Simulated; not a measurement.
# C2H4O2S: the cost of one run

Method: the levels named in each step.

### 1 The starting structure

Bond lengths: O1–S2 1.435 Å, S2–O3 1.435 Å, S2–C4 1.762 Å, S2–C5 1.762 Å, C4–C5 1.573 Å, C4–H6 1.078 Å, C4–H7 1.077 Å, C5–H8 1.076 Å, C5–H9 1.078 Å. Angles (14 of 18 angles, heavy atoms first): O1–S2–O3 120.2°, O1–S2–C4 116.4°, O1–S2–C5 116.5°, O3–S2–C4 116.5°, O3–S2–C5 116.5°, C4–S2–C5 53.0°, S2–C4–C5 63.5°, S2–C5–C4 63.5°, S2–C4–H6 119.0°, S2–C4–H7 119.1°, C5–C4–H6 115.5°, C5–C4–H7 115.6°, S2–C5–H8 119.2°, S2–C5–H9 119.0°.

As a file:

```xyz
9

O     1.0039   -1.2072   -0.0897
S     0.2470    0.0077    0.0080
O     0.9189    1.2674    0.1500
C    -1.3060    0.0339   -0.8241
C    -1.3503   -0.1171    0.7408
H    -1.6773    0.9699   -1.2103
H    -1.6152   -0.8319   -1.3848
H    -1.7478    0.7260    1.2794
H    -1.6858   -1.0752    1.1049
```

### 2 A rough first relaxation, PBE-D4/def2-SVP

This run stands in another session on the same molecule. It ended at:

```xyz
9

O     0.9882   -1.2684   -0.0960
S     0.2463    0.0077    0.0078
O     0.8989    1.3275    0.1553
C    -1.3325    0.0340   -0.8255
C    -1.3768   -0.1190    0.7406
H    -1.6548    1.0016   -1.2449
H    -1.5909   -0.8551   -1.4245
H    -1.7274    0.7510    1.3205
H    -1.6636   -1.1057    1.1409
```

### 3 Relaxation, HF/STO-3G

Contents of input.yaml:

```yaml
crystal:
  periodic: [false, false, false]
  atoms:
    - { symbol: O, position_ang: [0.98816497, -1.26838158, -0.09597767] }
    - { symbol: S, position_ang: [0.24627361, 0.00768441, 0.00780466] }
    - { symbol: O, position_ang: [0.89888241, 1.32747945, 0.15531635] }
    - { symbol: C, position_ang: [-1.33246935, 0.03399893, -0.82550805] }
    - { symbol: C, position_ang: [-1.37684435, -0.11902726, 0.74058774] }
    - { symbol: H, position_ang: [-1.65475206, 1.00161783, -1.24491123] }
    - { symbol: H, position_ang: [-1.59088132, -0.85507934, -1.42452021] }
    - { symbol: H, position_ang: [-1.72742078, 0.75095514, 1.32048398] }
    - { symbol: H, position_ang: [-1.66360313, -1.10573758, 1.14086442] }
basis:
  gaussian: { orbitals: STO-3G }
hamiltonian:
  xc: hf
relax:
  f_tol: 0.002
  max_steps: 150
```

Command:

```console
> dft run input.yaml --threads 4 --pin off --max-ram 10240MiB --backend cpu --events-out ev --progress --plain --runs-dir out
```

**Question.** How long does this run take on 4 threads of Intel Xeon Platinum 8259CL at 2.50GHz (Skylake/Cascade Lake), shared host, and how much memory does it need?

About 5.6 s, with a peak of 0.13 GiB.
